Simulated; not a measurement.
## A relaxation, step by step

CH₄NOS (SMILES [NH4+].O=C=S) (charge +1), closed shell, PBE0-D4/def2-TZVP. Settings:

```yaml
hamiltonian: {xc: pbe0, dispersion: d4}
relax: {f_tol: 0.005, max_steps: 200}
```

Start (the SMILES describes the start alone):

```
8
angstrom
N -0.0637 -0.0721 -1.5172
H -0.5247 0.7762 -1.8922
H -0.0224 -0.0185 -0.4593
H 0.8954 -0.1368 -1.9029
H -0.6032 -0.9080 -1.8049
O 0.0415 0.0685 1.2173
C 0.1001 0.1150 2.4038
S 0.1771 0.1757 3.9555
```

```tsv
step	energy less the last (meV)	largest force component (eV/Å)
1	52.6	1.917
2	5.5	0.487
3	0.3	0.087
4	0.0	0.021
5	0.0	0.008
6	0.0	0.004
```

Step 2, positions (Å) and forces (eV/Å):

| atom | x | y | z | Fx | Fy | Fz |
| --- | --- | --- | --- | --- | --- | --- |
| N1 | -0.063 | -0.072 | -1.512 | 0.001 | 0.005 | 0.064 |
| H2 | -0.520 | 0.768 | -1.882 | 0.067 | -0.123 | 0.059 |
| H3 | -0.021 | -0.020 | -0.466 | -0.011 | -0.016 | -0.300 |
| H4 | 0.885 | -0.136 | -1.895 | -0.139 | 0.010 | 0.061 |
| H5 | -0.598 | -0.898 | -1.797 | 0.078 | 0.122 | 0.047 |
| O6 | 0.043 | 0.068 | 1.225 | 0.013 | 0.013 | 0.293 |
| C7 | 0.100 | 0.115 | 2.394 | 0.015 | 0.009 | 0.263 |
| S8 | 0.175 | 0.176 | 3.934 | -0.025 | -0.019 | -0.487 |

Step 3, positions (Å) and forces (eV/Å):

```tsv
atom	x	y	z	Fx	Fy	Fz
N1	-0.064	-0.072	-1.517	0.001	0.002	0.035
H2	-0.518	0.765	-1.884	-0.010	0.018	-0.003
H3	-0.021	-0.021	-0.478	-0.002	-0.003	-0.056
H4	0.881	-0.135	-1.898	0.021	-0.001	-0.003
H5	-0.596	-0.895	-1.801	-0.011	-0.018	-0.001
O6	0.043	0.068	1.238	-0.002	-0.001	-0.037
C7	0.100	0.115	2.404	0.006	0.003	0.087
S8	0.175	0.176	3.936	-0.002	0.000	-0.023
```

Step 4, positions (Å) and forces (eV/Å):

```csv
atom,x,y,z,Fx,Fy,Fz
N1,-0.064,-0.072,-1.521,0.001,0.001,0.014
H2,-0.519,0.765,-1.888,-0.002,0.005,0.002
H3,-0.021,-0.022,-0.484,-0.001,-0.001,-0.021
H4,0.881,-0.135,-1.903,0.005,0.000,0.001
H5,-0.597,-0.896,-1.805,-0.003,-0.004,0.002
O6,0.044,0.068,1.245,0.000,0.000,-0.001
C7,0.101,0.115,2.412,0.000,-0.001,-0.013
S8,0.175,0.177,3.943,0.000,0.001,0.016
```

Last step (6):

```json
{"atom": "N1", "x (Å)": "-0.0643", "y (Å)": "-0.0718", "z (Å)": "-1.5219"}
{"atom": "H2", "x (Å)": "-0.5197", "y (Å)": "0.7660", "z (Å)": "-1.8877"}
{"atom": "H3", "x (Å)": "-0.0210", "y (Å)": "-0.0223", "z (Å)": "-0.4849"}
{"atom": "H4", "x (Å)": "0.8809", "y (Å)": "-0.1349", "z (Å)": "-1.9034"}
{"atom": "H5", "x (Å)": "-0.5973", "y (Å)": "-0.8956", "z (Å)": "-1.8053"}
{"atom": "O6", "x (Å)": "0.0481", "y (Å)": "0.0638", "z (Å)": "1.2458"}
{"atom": "C7", "x (Å)": "0.1016", "y (Å)": "0.1142", "z (Å)": "2.4130"}
{"atom": "S8", "x (Å)": "0.1718", "y (Å)": "0.1804", "z (Å)": "3.9444"}
```

Hardware: 4 CPU threads of an Arm Neoverse V2, shared host. Wall time about 8 s.
